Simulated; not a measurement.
## Molecular dynamics of CH$_{6}$AlF

Input file:

```yaml
crystal:
  periodic: [false, false, false]
  atoms:
    - { symbol: Al, position_ang: [-0.348, -1.165, 0.1734] }
    - { symbol: C, position_ang: [-0.0032, 1.0838, -0.0905] }
    - { symbol: H, position_ang: [-1.0547, -2.0083, -0.8993] }
    - { symbol: H, position_ang: [-0.668, -1.4615, 1.6489] }
    - { symbol: H, position_ang: [0.9145, 0.0498, -0.2836] }
    - { symbol: F, position_ang: [1.6666, -0.8985, -0.3873] }
    - { symbol: H, position_ang: [0.5558, 1.703, 0.6141] }
    - { symbol: H, position_ang: [-1.0431, 1.0966, 0.276] }
    - { symbol: H, position_ang: [-0.0198, 1.6001, -1.0517] }
magnetization:
  spin_polarized: true
basis:
  gaussian: { orbitals: "6-31G*" }
hamiltonian:
  xc: pbe
  dispersion: d4
md:
  timestep: 0.5
  n_steps: 150
  ensemble: nve
  temperature: 600.0
  initial_velocities: maxwell_boltzmann
  seed: 209344
```

Command:

```bash
$ dft run input.yaml --threads 1 --pin off --max-ram 2048MiB --backend cpu --events-out ev --progress --plain --runs-dir out
```

It starts from a rough guess of a transition structure, not a stationary point.

Output, in part (step lines, the closing report, with atoms numbered from 0):

```
md step     0: t =     0.00 fs  T =   600.0 K  F+E_penalty+E_count = -10439.41892940 eV  E_kin = 0.542892 eV  conserved = -10438.87603741 eV  (26 SCF iters)
[... lines left out ...]
Total energy: -10440.66815271 eV, -383.6874776729 hartree
Atom 0 at     0.107407    -1.373238     0.230265 Å, force    -2.604391     1.525107     2.085606 eV/Å
Atom 1 at    -0.627713     2.364901    -0.251860 Å, force     0.966972     0.909562    -2.026415 eV/Å
Atom 2 at    -0.823364    -0.812130    -0.881377 Å, force    -0.681836    -0.019965    -0.312014 eV/Å
Atom 3 at     0.006978    -1.202689     1.866390 Å, force    -0.168709    -0.249630    -0.541826 eV/Å
Atom 4 at    -0.485577     3.332395     0.249824 Å, force    -0.157285    -0.112150     0.519527 eV/Å
Atom 5 at     1.519033    -1.773469    -0.328904 Å, force     3.418819    -1.231073    -1.254597 eV/Å
Atom 6 at     0.423297     1.868819    -0.306644 Å, force    -1.980101    -0.059656     0.568229 eV/Å
Atom 7 at    -0.797051     2.697583    -1.318089 Å, force     0.178611    -0.282732     0.442466 eV/Å
Atom 8 at    -1.606870     1.895633    -0.005730 Å, force     1.027921    -0.479462     0.519024 eV/Å
Dipole moment:    -0.257962     0.016481     0.014992 e Å
```

The steps, from the saved trajectory:

```
time (fs)  T (K)  potential energy less start (eV)  conserved less start (meV/atom)
      0.0    600                             0.000                             0.00
      2.5    694                            -0.085                            -0.03
      5.0    734                            -0.122                            -0.01
      7.5    771                            -0.155                            -0.01
     10.0    969                            -0.333                             0.12
     12.5   1531                            -0.844                            -0.23
     15.0   1666                            -0.965                            -0.03
     17.5   1830                            -1.114                            -0.09
     20.0   1910                            -1.187                            -0.20
     22.5   1801                            -1.088                            -0.10
     25.0   1717                            -1.012                            -0.12
     27.5   1643                            -0.943                             0.09
     30.0   2121                            -1.378                            -0.22
     32.5   2286                            -1.526                            -0.01
     35.0   2431                            -1.659                            -0.21
     37.5   2303                            -1.541                            -0.08
     40.0   2123                            -1.378                            -0.04
     42.5   1992                            -1.261                            -0.16
     45.0   1751                            -1.041                             0.01
     47.5   1699                            -0.995                            -0.10
     50.0   1581                            -0.887                             0.05
     52.5   1793                            -1.081                            -0.08
     55.0   1986                            -1.254                            -0.01
     57.5   2176                            -1.427                            -0.11
     60.0   2223                            -1.469                            -0.09
     62.5   2173                            -1.424                            -0.05
     65.0   2130                            -1.385                            -0.12
     67.5   1975                            -1.245                            -0.07
     70.0   1831                            -1.114                            -0.08
     72.5   1738                            -1.029                             0.03
     75.0   1980                            -1.249                            -0.11
```

The run went to its last step. The conserved energy stayed within 0.29 meV per atom of its start (net change -0.11 meV per atom), so the integration is sound. The system heated up, since it started high on the potential surface and ran downhill. A run of 0.075 ps of so small a system gives no equilibrium averages. The orbitals stay closed-shell, which can raise the energy where a bond breaks towards radicals; this wasn't checked here.

The step under study would form Al1–F6, C2–H5 and break Al1–C2, H5–F6. These pairs go: Al1–F6 2.11 → 1.57 Å, C2–H5 1.40 → 1.10 Å, Al1–C2 2.29 → 3.84 Å, H5–F6 1.21 → 5.52 Å. In the last frame they stand as after the step (other bonds may differ from the relaxed reactants and products). Also parted: Al1–H5 1.81 → 4.74 Å. It ends as AlFH2 + CH4. Pairs count as bonded within 1.25 times the sum of covalent radii (0.12 Å more for H–H).

Last frame:

```xyz
9
Properties=species:S:1:pos:R:3
Al 0.107 -1.373 0.230
C -0.628 2.365 -0.252
H -0.823 -0.812 -0.881
H 0.007 -1.203 1.866
H -0.486 3.332 0.250
F 1.519 -1.774 -0.329
H 0.423 1.869 -0.307
H -0.797 2.698 -1.318
H -1.607 1.896 -0.006
```

Run time: 9.1 min on 1 thread of Intel(R) Xeon(R) Platinum 8259CL CPU @ 2.50GHz (Skylake/Cascade Lake), with other jobs on the host, peak memory 0.16 GiB.
